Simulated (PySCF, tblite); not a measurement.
# C₄H₅NSe: bond homolysis, part 3 of 4

tblite 0.8.0 and PySCF 2.14.0. Atoms count from 0.

## 21. Geometry optimisation at PBE0-D3(BJ)/def2-SVP

This step treats C₄H₄NSe radical, labelled `[CH2]C(=[Se])CC#N` (the label fixes atoms and charge, not where charge and spin sit).

What the job is given:

```
{"job": {"xc": "PBE0", "basis": "def2-SVP", "d3": "d3bj", "grid": 1, "kind": "geom"}, "charge": 0, "multiplicity": 2}
C     -1.056531     0.876427    -0.101095
C     -0.499805    -0.111110     0.596499
Se    -1.442826    -0.967437     2.006713
C      0.888947    -0.648299     0.359658
C      1.579307     0.024707    -0.710404
N      2.124582     0.558949    -1.560653
H     -2.054675     1.217700     0.113257
H     -0.532138     1.369729    -0.903426
H      1.480854    -0.547744     1.277121
H      0.830828    -1.716661     0.119654
```

The log of the run:

```text
step   0  E = -2610.09304859  max force = 0.027847
step   1  E = -2610.09529962  max force = 0.003756
step   2  E = -2610.09493220  max force = 0.004886
step   3  E = -2610.09531316  max force = 0.002355
step   4  E = -2610.09538698  max force = 0.001503
step   5  E = -2610.09539391  max force = 0.000963
step   6  E = -2610.09539990  max force = 0.000093
optimisation converged
```

Wall time 2.8 min (1 thread of Intel Xeon at 2.70GHz, shared host).

Step by step: (the energy doesn't fall at every step)

| step | energy from step 0 (eV) | largest force component (eV/Å) |
| --- | --- | --- |
| 0 | 0.0000 | 1.4320 |
| 1 | -0.0613 | 0.1931 |
| 2 | -0.0513 | 0.2512 |
| 3 | -0.0616 | 0.1211 |
| 4 | -0.0636 | 0.0773 |
| 5 | -0.0638 | 0.0495 |
| 6 | -0.0640 | 0.0048 |

Close pairs (by a distance rule), those that changed most:

| bond | before (Å) | after (Å) | change (Å) |
| --- | --- | --- | --- |
| C1–Se2 | 1.900 | 1.863 | -0.037 |
| C0–C1 | 1.331 | 1.356 | +0.025 |
| C0–H7 | 1.078 | 1.095 | +0.017 |
| C3–C4 | 1.440 | 1.457 | +0.017 |
| C0–H6 | 1.076 | 1.091 | +0.015 |
| C4–N5 | 1.143 | 1.157 | +0.014 |
| C1–C3 | 1.508 | 1.517 | +0.009 |
| C3–H8 | 1.096 | 1.102 | +0.006 |

The next job starts from the end point, and lists it.

| at the end point | value |
| --- | --- |
| point group (found at 0.08 Å tolerance) | Cs |
| rotational constants (GHz, main isotopes) | 8.432, 1.005, 0.903 |
| dipole moment (D) | 1.98 |
| ⟨S²⟩ | 0.774 |

## 22. Single point (C4H4NSe radical, [CH2]C(=[Se])CC#N): M06-2X/def2-TZVP

Geometry: PBE0-D3(BJ)/def2-SVP.

What the job is given:

```
{"job": {"kind": "sp", "xc": "M06-2X", "basis": "def2-TZVP", "grid": 3}, "charge": 0, "multiplicity": 2}
C     -1.049671     0.895195    -0.109573
C     -0.514989    -0.119450     0.613194
Se    -1.499669    -0.923698     1.974965
C      0.883062    -0.656767     0.372889
C      1.596622    -0.002482    -0.716270
N      2.139286     0.533848    -1.586036
H     -2.060484     1.248501     0.102011
H     -0.486183     1.377520    -0.915722
H      1.477849    -0.560118     1.296010
H      0.830654    -1.737823     0.164239
```

The log of the run:

```text
coarse grid: 43064 points
cycle   1  E = -2610.9979207869  dE = -1.777e-02  |g| = 3.664e-01  |ddm| = 1.934e+00
cycle   2  E = -2610.8877177356  dE =  1.102e-01  |g| = 6.594e-01  |ddm| = 1.041e+00
cycle   3  E = -2611.0820497780  dE = -1.943e-01  |g| = 5.426e-02  |ddm| = 5.513e-01
cycle   4  E = -2611.0844829103  dE = -2.433e-03  |g| = 3.282e-02  |ddm| = 1.340e-01
cycle   5  E = -2611.0855935911  dE = -1.111e-03  |g| = 2.139e-02  |ddm| = 4.935e-02
cycle   6  E = -2611.0861023345  dE = -5.087e-04  |g| = 7.270e-03  |ddm| = 3.481e-02
cycle   7  E = -2611.0862863966  dE = -1.841e-04  |g| = 3.843e-03  |ddm| = 2.887e-02
cycle   8  E = -2611.0863122703  dE = -2.587e-05  |g| = 2.375e-03  |ddm| = 7.324e-03
cycle   9  E = -2611.0863239422  dE = -1.167e-05  |g| = 9.412e-04  |ddm| = 5.441e-03
cycle  10  E = -2611.0863277198  dE = -3.778e-06  |g| = 5.517e-04  |ddm| = 3.046e-03
final grid: 130032 points
cycle  11  E = -2611.0863864992  dE = -8.331e-06  |g| = 1.073e-03  |ddm| = 1.445e-02
cycle  12  E = -2611.0863867679  dE = -2.687e-07  |g| = 1.101e-03  |ddm| = 1.987e-03
cycle  13  E = -2611.0863873256  dE = -5.577e-07  |g| = 2.880e-04  |ddm| = 8.551e-04
cycle  14  E = -2611.0863874295  dE = -1.039e-07  |g| = 1.831e-04  |ddm| = 4.148e-04
cycle  15  E = -2611.0863874962  dE = -6.671e-08  |g| = 1.185e-04  |ddm| = 3.526e-04
cycle  16  E = -2611.0863875276  dE = -3.140e-08  |g| = 6.986e-05  |ddm| = 2.496e-04
cycle  17  E = -2611.0863875485  dE = -2.086e-08  |g| = 1.898e-05  |ddm| = 3.455e-04
cycle  18  E = -2611.0863875494  dE = -8.613e-10  |g| = 8.243e-06  |ddm| = 5.908e-05
converged SCF energy = -2611.0863875494
```

Wall time 2.1 min (1 thread of Intel Xeon at 2.70GHz, shared host); peak memory 0.84 GiB.

## 23. Optimising the geometry with GFN2-xTB

This step treats C3H2NSe radical, labelled `N#CC[C]=[Se]` (the label fixes atoms and charge, not where charge and spin sit).

What the job is given:

```
{"job": {"kind": "relax", "xc": "GFN2-xTB", "basis": "xTB"}, "charge": 0, "multiplicity": 2}
C     -0.459700    -0.122600     0.679400
Se    -1.116200    -0.307200     2.294200
C      0.875800    -0.737100     0.310100
C      1.664000     0.114400    -0.601500
N      2.288000     0.767200    -1.275200
H      1.422500    -0.982100     1.200800
H      0.656600    -1.678300    -0.226300
```

The log of the run:

```text
step      E/eV     max force
  0    -364.34895    3.061
  1    -364.25044    6.497
  2    -364.44448    0.638
  3    -364.45920    0.444
  4    -364.48196    0.651
  5    -364.49738    0.556
  6    -364.51585    0.515
  7    -364.52814    0.347
  8    -364.53325    0.235
  9    -364.53604    0.184
 10    -364.53845    0.162
 11    -364.54063    0.174
 12    -364.54249    0.124
 13    -364.54367    0.088
 14    -364.54467    0.113
 15    -364.54598    0.124
 16    -364.54745    0.147
 17    -364.54858    0.121
 18    -364.54927    0.092
 19    -364.54967    0.085
 20    -364.54993    0.059
 21    -364.55009    0.024
 22    -364.55014    0.015
 23    -364.55015    0.012
 24    -364.55017    0.011
 25    -364.55018    0.010
```

Along the way: (the energy doesn't fall at every step)

| step | energy from step 0 (eV) | largest force (eV/Å) |
| --- | --- | --- |
| 0 | 0.0000 | 3.0614 |
| 1 | 0.0985 | 6.4969 |
| 2 | -0.0955 | 0.6380 |
| 3 | -0.1103 | 0.4444 |
| 4 | -0.1330 | 0.6515 |
| 5 | -0.1484 | 0.5562 |
| 6 | -0.1669 | 0.5147 |
| 7 | -0.1792 | 0.3470 |
| 8 | -0.1843 | 0.2346 |
| 9 | -0.1871 | 0.1843 |
| 10 | -0.1895 | 0.1623 |
| 11 | -0.1917 | 0.1745 |
| 12 | -0.1935 | 0.1238 |
| 13 | -0.1947 | 0.0885 |
| 14 | -0.1957 | 0.1134 |
| 15 | -0.1970 | 0.1244 |
| 16 | -0.1985 | 0.1472 |
| 17 | -0.1996 | 0.1210 |
| 18 | -0.2003 | 0.0920 |
| 19 | -0.2007 | 0.0847 |
| 20 | -0.2010 | 0.0592 |
| 21 | -0.2011 | 0.0243 |
| 22 | -0.2012 | 0.0154 |
| 23 | -0.2012 | 0.0124 |
| 24 | -0.2012 | 0.0112 |
| 25 | -0.2012 | 0.0098 |

Close pairs (by a distance rule), those that changed most:

| bond | before (Å) | after (Å) | change (Å) |
| --- | --- | --- | --- |
| C0–C2 | 1.516 | 1.470 | -0.046 |
| C0–Se1 | 1.753 | 1.707 | -0.046 |
| C2–C3 | 1.476 | 1.447 | -0.028 |
| C2–H5 | 1.073 | 1.098 | +0.025 |
| C3–N4 | 1.127 | 1.142 | +0.015 |
| C2–H6 | 1.105 | 1.098 | -0.008 |

The next job starts from the end point, and lists it.

## 24. Vibrational analysis with GFN2-xTB

What the job is given:

```
{"job": {"kind": "ir", "xc": "GFN2-xTB", "basis": "xTB"}, "charge": 0, "multiplicity": 2}
C     -0.332322    -0.138307     0.794645
Se    -1.293206    -0.213993     2.203290
C      0.909538    -0.769073     0.326088
C      1.628169     0.104960    -0.576547
N      2.202472     0.802291    -1.274364
H      1.584870    -1.059943     1.141920
H      0.631418    -1.671629    -0.233460
```

The log of the run:

```text
mode    cm-1     km/mol
  1      25.7      1.46
  2     149.3      8.85
  3     258.6      3.94
  4     365.5      2.27
  5     474.1      6.50
  6     749.7     26.20
  7     844.6      8.05
  8     973.9      7.18
  9    1062.7     11.82
 10    1194.5     20.73
 11    1254.6    124.41
 12    1344.4     19.91
 13    2414.7    236.55
 14    2875.8      5.67
 15    2907.6      2.47
ZPE 101.059  H(298)-E 118.496  G(298)-E 18.988 kJ/mol  S 333.75 J/(mol K)
```

The strongest bands and the atoms that carry them (share of the mass-weighted mode):

| cm⁻¹ | km/mol | atoms |
| --- | --- | --- |
| 149 | 8.8 | C0 38 %, N4 31 %, C2 15 % |
| 750 | 26.2 | C2 34 %, H6 28 %, C0 16 % |
| 845 | 8.1 | C2 33 %, C0 30 %, H5 17 % |
| 1063 | 11.8 | H6 58 %, H5 29 % |
| 1194 | 20.7 | H5 48 %, C0 25 %, H6 16 % |
| 1255 | 124.4 | C0 51 %, C2 37 % |
| 1344 | 19.9 | H5 46 %, H6 44 % |
| 2415 | 236.6 | C3 60 %, N4 40 % |

## 25. Relaxing the molecule at PBE0-D3(BJ)/def2-SVP

This step treats C₃H₂NSe radical, labelled `N#CC[C]=[Se]` (the label fixes atoms and charge, not where charge and spin sit).

Settings changed since step 24:

```diff
@@ -1,2 +1,2 @@
-{"job": {"kind": "ir", "xc": "GFN2-xTB", "basis": "xTB"}, "charge": 0, "multiplicity": 2}
+{"job": {"xc": "PBE0", "basis": "def2-SVP", "d3": "d3bj", "grid": 1, "kind": "geom"}, "charge": 0, "multiplicity": 2}
 C     -0.332322    -0.138307     0.794645
```

The log of the run:

```text
step   0  E = -2570.81178698  max force = 0.023164
step   1  E = -2570.81316507  max force = 0.002711
step   2  E = -2570.81320700  max force = 0.000732
step   3  E = -2570.81321116  max force = 0.000288
optimisation converged
```

Run time: 44 s. Hardware: 1 thread of Intel Xeon at 2.70GHz, shared host.

Step by step:

| step | energy from step 0 (eV) | largest force component (eV/Å) |
| --- | --- | --- |
| 0 | 0.0000 | 1.1911 |
| 1 | -0.0375 | 0.1394 |
| 2 | -0.0386 | 0.0376 |
| 3 | -0.0388 | 0.0148 |

Distances of close pairs at the start and the end, largest changes first:

| bond | before (Å) | after (Å) | change (Å) |
| --- | --- | --- | --- |
| C2–C3 | 1.447 | 1.463 | +0.015 |
| C3–N4 | 1.142 | 1.156 | +0.014 |
| C0–C2 | 1.470 | 1.479 | +0.009 |
| C2–H6 | 1.098 | 1.107 | +0.009 |
| C2–H5 | 1.098 | 1.106 | +0.008 |
| C0–Se1 | 1.707 | 1.700 | -0.006 |

Final coordinates:

| atom | x (Å) | y (Å) | z (Å) |
| --- | --- | --- | --- |
| C0 | -0.32635 | -0.11621 | 0.86141 |
| Se1 | -1.43374 | -0.45884 | 2.10550 |
| C2 | 0.91655 | -0.71315 | 0.32743 |
| C3 | 1.67567 | 0.16801 | -0.55972 |
| N4 | 2.28530 | 0.85885 | -1.25772 |
| H5 | 1.57658 | -1.06313 | 1.14309 |
| H6 | 0.63639 | -1.62137 | -0.23958 |

| at the end point | value |
| --- | --- |
| point group (found at 0.08 Å tolerance) | C1 |
| rotational constants (GHz, main isotopes) | 31.018, 1.058, 1.031 |
| dipole moment (D) | 3.79 |
| ⟨S²⟩ | 0.760 |

## 26. Single point (CH₃ radical): M06-2X/def2-TZVP

Geometry: PBE0-D3(BJ)/def2-SVP.

What the job is given:

```
{"job": {"kind": "sp", "xc": "M06-2X", "basis": "def2-TZVP", "grid": 3}, "charge": 0, "multiplicity": 2}
C     -1.323813     0.742421    -0.633497
H     -1.260278    -0.138431    -1.273057
H     -2.176408     0.871292     0.033929
H     -0.534072     1.493822    -0.660428
```

The log of the run:

```text
coarse grid: 12600 points
cycle   1  E = -39.8187273171  dE = -1.898e-01  |g| = 8.043e-02  |ddm| = 8.034e-01
cycle   2  E = -39.8227449408  dE = -4.018e-03  |g| = 3.334e-02  |ddm| = 9.895e-02
cycle   3  E = -39.8233589989  dE = -6.141e-04  |g| = 1.695e-02  |ddm| = 3.086e-02
cycle   4  E = -39.8235436763  dE = -1.847e-04  |g| = 2.904e-03  |ddm| = 1.269e-02
cycle   5  E = -39.8235571560  dE = -1.348e-05  |g| = 6.014e-04  |ddm| = 5.605e-03
cycle   6  E = -39.8235577098  dE = -5.539e-07  |g| = 4.812e-05  |ddm| = 1.323e-03
final grid: 43544 points
cycle   7  E = -39.8236882889  dE = -5.685e-06  |g| = 6.525e-04  |ddm| = 2.774e-03
cycle   8  E = -39.8236885629  dE = -2.739e-07  |g| = 3.098e-04  |ddm| = 5.747e-04
cycle   9  E = -39.8236886187  dE = -5.580e-08  |g| = 1.311e-04  |ddm| = 2.518e-04
cycle  10  E = -39.8236886335  dE = -1.488e-08  |g| = 2.042e-05  |ddm| = 1.232e-04
cycle  11  E = -39.8236886345  dE = -9.465e-10  |g| = 3.733e-06  |ddm| = 3.857e-05
converged SCF energy = -39.8236886345
```

Run time: 3 s. Hardware: 1 thread of Intel Xeon at 2.70GHz, shared host.

## 27. Single point (C3H2NSe radical): M06-2X/def2-TZVP

Geometry: PBE0-D3(BJ)/def2-SVP.

What the job is given:

```
{"job": {"kind": "sp", "xc": "M06-2X", "basis": "def2-TZVP", "grid": 3}, "charge": 0, "multiplicity": 2}
C     -0.326352    -0.116211     0.861414
Se    -1.433738    -0.458841     2.105504
C      0.916548    -0.713154     0.327432
C      1.675674     0.168015    -0.559716
N      2.285300     0.858847    -1.257717
H      1.576579    -1.063135     1.143090
H      0.636388    -1.621369    -0.239578
```

The log of the run:

```text
coarse grid: 32936 points
cycle   1  E = -2571.6494635194  dE = -1.123e-01  |g| = 3.768e-01  |ddm| = 1.847e+00
cycle   2  E = -2571.4693666618  dE =  1.801e-01  |g| = 7.481e-01  |ddm| = 8.614e-01
cycle   3  E = -2571.7294386726  dE = -2.601e-01  |g| = 6.581e-02  |ddm| = 5.406e-01
cycle   4  E = -2571.7300613742  dE = -6.227e-04  |g| = 4.339e-02  |ddm| = 8.683e-02
cycle   5  E = -2571.7308192285  dE = -7.579e-04  |g| = 1.986e-02  |ddm| = 4.641e-02
cycle   6  E = -2571.7310505353  dE = -2.313e-04  |g| = 3.734e-03  |ddm| = 2.173e-02
cycle   7  E = -2571.7310897964  dE = -3.926e-05  |g| = 2.173e-03  |ddm| = 1.112e-02
cycle   8  E = -2571.7311149895  dE = -2.519e-05  |g| = 1.473e-03  |ddm| = 9.294e-03
cycle   9  E = -2571.7311303073  dE = -1.532e-05  |g| = 6.939e-04  |ddm| = 9.274e-03
cycle  10  E = -2571.7311338371  dE = -3.530e-06  |g| = 2.820e-04  |ddm| = 5.367e-03
final grid: 96296 points
cycle  11  E = -2571.7309973389  dE = -6.045e-06  |g| = 7.813e-04  |ddm| = 1.384e-02
cycle  12  E = -2571.7309975121  dE = -1.732e-07  |g| = 7.849e-04  |ddm| = 1.734e-03
cycle  13  E = -2571.7309977377  dE = -2.256e-07  |g| = 3.320e-04  |ddm| = 6.363e-04
cycle  14  E = -2571.7309978223  dE = -8.459e-08  |g| = 1.496e-04  |ddm| = 3.825e-04
cycle  15  E = -2571.7309978767  dE = -5.442e-08  |g| = 8.459e-05  |ddm| = 3.287e-04
cycle  16  E = -2571.7309979073  dE = -3.064e-08  |g| = 7.260e-05  |ddm| = 2.792e-04
cycle  17  E = -2571.7309979339  dE = -2.661e-08  |g| = 3.535e-05  |ddm| = 3.896e-04
cycle  18  E = -2571.7309979386  dE = -4.699e-09  |g| = 1.160e-05  |ddm| = 1.814e-04
converged SCF energy = -2571.7309979386
```

Wall time 79 s (1 thread of Intel Xeon at 2.70GHz, shared host); peak memory 0.8 GiB.

## 28. Geometry optimisation with GFN2-xTB

This step treats C₄H₄NSe radical, labelled `CC(=[Se])[CH]C#N` (the label fixes atoms and charge, not where charge and spin sit).

What the job is given:

```
{"job": {"kind": "relax", "xc": "GFN2-xTB", "basis": "xTB"}, "charge": 0, "multiplicity": 2}
C     -1.186900     0.593500    -0.404400
C     -0.486700    -0.107900     0.661600
Se    -1.088100    -0.323500     2.320400
C      0.855800    -0.714900     0.286300
C      1.663300     0.095900    -0.569500
N      2.280200     0.769300    -1.295300
H     -1.291300    -0.037200    -1.304500
H     -2.187500     0.929900    -0.068700
H     -0.612400     1.475100    -0.721700
H      0.646800    -1.686800    -0.209900
```

The log of the run:

```text
step      E/eV     max force
  0    -450.41489    2.773
  1    -450.59668    2.088
  2    -450.60691    4.740
  3    -450.75102    1.074
  4    -450.80263    1.079
  5    -450.94376    1.436
  6    -451.01509    1.335
  7    -451.12400    1.688
  8    -451.20504    1.883
  9    -451.31224    1.700
 10    -451.39826    1.297
 11    -451.47126    0.685
 12    -451.53983    1.127
 13    -451.57989    0.604
 14    -451.61383    0.683
 15    -451.65881    0.554
 16    -451.70091    0.513
 17    -451.72910    0.403
 18    -451.75368    0.891
 19    -451.78298    0.652
 20    -451.82369    0.412
 21    -451.84490    0.386
 22    -451.86450    0.466
 23    -451.88413    0.450
 24    -451.90483    0.461
 25    -451.92316    1.465
 26    -451.94376    0.980
 27    -451.97272    0.411
 28    -451.99079    0.441
 29    -451.99433    0.225
 30    -452.00004    0.161
 31    -452.00292    0.166
 32    -452.00442    0.090
 33    -452.00508    0.101
 34    -452.00583    0.182
 35    -452.00669    0.106
 36    -452.00734    0.090
 37    -452.00764    0.054
 38    -452.00775    0.056
 39    -452.00787    0.062
 40    -452.00802    0.048
 41    -452.00815    0.031
 42    -452.00823    0.030
 43    -452.00829    0.027
 44    -452.00837    0.033
 45    -452.00848    0.040
 46    -452.00864    0.036
 47    -452.00882    0.037
 48    -452.00904    0.046
 49    -452.00931    0.069
 50    -452.00965    0.074
 51    -452.00995    0.050
 52    -452.01014    0.039
 53    -452.01027    0.032
 54    -452.01039    0.040
 55    -452.01052    0.052
 56    -452.01066    0.054
 57    -452.01079    0.041
 58    -452.01096    0.048
 59    -452.01119    0.064
 60    -452.01149    0.103
 61    -452.01188    0.155
 62    -452.01244    0.189
 63    -452.01340    0.189
 64    -452.01497    0.173
 65    -452.01681    0.188
 66    -452.01548    0.391
 67    -452.01770    0.357
 68    -452.01976    0.103
 69    -452.02104    0.119
 70    -452.02218    0.291
 71    -452.02318    0.222
 72    -452.02578    0.115
 73    -452.02616    0.055
 74    -452.02666    0.056
 75    -452.02716    0.107
 76    -452.02766    0.084
 77    -452.02842    0.062
 78    -452.02895    0.085
 79    -452.02942    0.051
 80    -452.02962    0.054
 81    -452.02982    0.040
 82    -452.02992    0.028
 83    -452.03004    0.023
 84    -452.03007    0.019
 85    -452.03011    0.019
 86    -452.03015    0.019
 87    -452.03018    0.015
 88    -452.03020    0.017
 89    -452.03022    0.016
 90    -452.03023    0.012
 91    -452.03025    0.009
```

Relaxation path: (not every step is listed)

| step | energy from step 0 (eV) | largest force (eV/Å) |
| --- | --- | --- |
| 0 | 0.0000 | 2.7735 |
| 1 | -0.1818 | 2.0879 |
| 2 | -0.1920 | 4.7400 |
| 3 | -0.3361 | 1.0745 |
| 4 | -0.3877 | 1.0790 |
| 5 | -0.5289 | 1.4361 |
| 6 | -0.6002 | 1.3351 |
| 7 | -0.7091 | 1.6883 |
| 8 | -0.7901 | 1.8825 |
| 15 | -1.2439 | 0.5543 |
| 22 | -1.4496 | 0.4657 |
| 29 | -1.5794 | 0.2251 |
| 36 | -1.5924 | 0.0904 |
| 43 | -1.5934 | 0.0266 |
| 50 | -1.5948 | 0.0742 |
| 57 | -1.5959 | 0.0408 |
| 64 | -1.6001 | 0.1728 |
| 71 | -1.6083 | 0.2216 |
| 78 | -1.6141 | 0.0853 |
| 85 | -1.6152 | 0.0187 |
| 86 | -1.6153 | 0.0187 |
| 87 | -1.6153 | 0.0149 |
| 88 | -1.6153 | 0.0170 |
| 89 | -1.6153 | 0.0159 |
| 90 | -1.6153 | 0.0121 |
| 91 | -1.6154 | 0.0088 |

Close pairs (by a distance rule), those that changed most:

| bond | before (Å) | after (Å) | change (Å) |
| --- | --- | --- | --- |
| C1–C3 | 1.520 | 1.352 | -0.169 |
| C1–Se2 | 1.778 | 1.881 | +0.103 |
| C0–C1 | 1.456 | 1.490 | +0.035 |
| C3–C4 | 1.429 | 1.400 | -0.029 |
| C3–H9 | 1.111 | 1.082 | -0.029 |
| C4–N5 | 1.167 | 1.149 | -0.017 |
| C0–H7 | 1.108 | 1.091 | -0.017 |
| C0–H6 | 1.104 | 1.090 | -0.014 |

The final coordinates are the input of the step that follows.

## 29. Harmonic vibrations with GFN2-xTB

What the job is given:

```
{"job": {"kind": "ir", "xc": "GFN2-xTB", "basis": "xTB"}, "charge": 0, "multiplicity": 2}
C     -1.223715     0.721369    -0.429222
C     -0.496249    -0.288382     0.390246
Se    -1.494561    -1.217246     1.685692
C      0.820297    -0.557064     0.244926
C      1.627782     0.091637    -0.696436
N      2.300696     0.616532    -1.466192
H     -2.037839     0.241866    -0.973602
H     -1.664325     1.479879     0.218760
H     -0.554127     1.203004    -1.138944
H      1.315378    -1.298034     0.859031
```

The log of the run:

```text
mode    cm-1     km/mol
  1     107.3      0.28
  2     113.9     10.76
  3     136.8      9.61
  4     248.3      2.43
  5     295.3      0.34
  6     384.1      5.05
  7     440.1      3.46
  8     481.6      1.03
  9     680.6      1.26
 10     777.1     21.24
 11     948.4      6.40
 12    1016.7      3.22
 13    1050.0     14.33
 14    1080.4     10.93
 15    1255.5     20.30
 16    1392.7     23.68
 17    1451.4     12.04
 18    1451.7     11.69
 19    1530.7     21.79
 20    2335.6    184.09
 21    2995.0      7.56
 22    3009.2      3.06
 23    3036.0      5.47
 24    3054.2      4.20
ZPE 175.089  H(298)-E 196.101  G(298)-E 88.701 kJ/mol  S 360.22 J/(mol K)
```

Which atoms move in the most intense modes:

| cm⁻¹ | km/mol | atoms |
| --- | --- | --- |
| 777 | 21.2 | H9 68 %, C3 25 % |
| 1050 | 14.3 | H9 31 %, C3 30 %, N5 16 % |
| 1256 | 20.3 | H9 54 %, C1 21 %, C3 18 % |
| 1393 | 23.7 | H6 30 %, H7 30 %, H8 20 %, C0 19 % |
| 1451 | 12.0 | H6 46 %, H8 37 % |
| 1452 | 11.7 | H7 48 %, H8 34 % |
| 1531 | 21.8 | C1 45 %, C3 43 % |
| 2336 | 184.1 | C4 60 %, N5 39 % |

## 30. Optimising the geometry at PBE0-D3(BJ)/def2-SVP

This step treats C₄H₄NSe radical, labelled `CC(=[Se])[CH]C#N` (the label fixes atoms and charge, not where charge and spin sit).

Settings changed since step 29:

```diff
@@ -1,2 +1,2 @@
-{"job": {"kind": "ir", "xc": "GFN2-xTB", "basis": "xTB"}, "charge": 0, "multiplicity": 2}
+{"job": {"xc": "PBE0", "basis": "def2-SVP", "d3": "d3bj", "grid": 1, "kind": "geom"}, "charge": 0, "multiplicity": 2}
 C     -1.223715     0.721369    -0.429222
```

The log of the run:

```text
step   0  E = -2610.10130849  max force = 0.023574
step   1  E = -2610.10318216  max force = 0.002256
step   2  E = -2610.10323558  max force = 0.000588
step   3  E = -2610.10324088  max force = 0.000142
optimisation converged
```

It took 90 s on 1 thread of Intel Xeon at 2.70GHz, shared host.

Step by step:

| step | energy from step 0 (eV) | largest force component (eV/Å) |
| --- | --- | --- |
| 0 | 0.0000 | 1.2122 |
| 1 | -0.0510 | 0.1160 |
| 2 | -0.0524 | 0.0302 |
| 3 | -0.0526 | 0.0073 |

Close pairs (by a distance rule), those that changed most:

| bond | before (Å) | after (Å) | change (Å) |
| --- | --- | --- | --- |
| C1–C3 | 1.352 | 1.374 | +0.023 |
| C1–Se2 | 1.881 | 1.859 | -0.021 |
| C3–C4 | 1.400 | 1.419 | +0.020 |
| C4–N5 | 1.149 | 1.163 | +0.013 |
| C0–H8 | 1.088 | 1.099 | +0.011 |
| C3–H9 | 1.082 | 1.093 | +0.011 |
| C0–H6 | 1.090 | 1.100 | +0.010 |
| C0–H7 | 1.091 | 1.100 | +0.010 |

The final coordinates are the input of the step that follows.

| at the end point | value |
| --- | --- |
| point group (found at 0.08 Å tolerance) | Cs |
| rotational constants (GHz, main isotopes) | 7.357, 1.028, 0.907 |
| dipole moment (D) | 2.11 |
| ⟨S²⟩ | 0.787 |

[end of part 3 of 4]
